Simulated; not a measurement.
Input file:

```yaml
crystal:
  periodic: [false, false, false]
  atoms:
    - {symbol: O, position_ang: [-1.987366, 0.017219, 0.000000]}
    - {symbol: H, position_ang: [-2.236676, 0.943795, 0.000000]}
    - {symbol: H, position_ang: [-1.027837, 0.017219, 0.000000]}
    - {symbol: Si, position_ang: [1.124634, 0.017219, 0.000000]}
    - {symbol: H, position_ang: [1.736814, -0.857065, 1.090012]}
    - {symbol: H, position_ang: [1.736814, -0.857065, -1.090012]}
basis:
  gaussian: {orbitals: cc-pVDZ, point_charges: [{charge: 0.50, position_ang: [6.542, 0.623, 0.465]}]}
magnetization: {spin_polarized: true, initial_magnetization: 1}
correlation: {method: ccsd_t, electrons: outside_noble_gas, diis_vectors: 4}
scf: {lower_state_search: off}
```

```sh
$ dft run in.yaml --threads 1 --pin off --events-out ev --progress --plain --max-ram 2393MiB
```

What does the program do with this input?

Refused. The input was made wrong on purpose (multiplicity of wrong parity), so the run isn't a sound calculation of what was asked.
```
Error: a molecule whose nuclei and cores have a total charge of 26 cannot have a net charge of 0 together with 1 unpaired electrons
```

Run time: the CCSD(T)/cc-pVDZ run behind this (6 atoms in its input) lasted 0.03 s of wall time on one thread of Arm Neoverse V1. The host was shared with other jobs. The program was a development build.
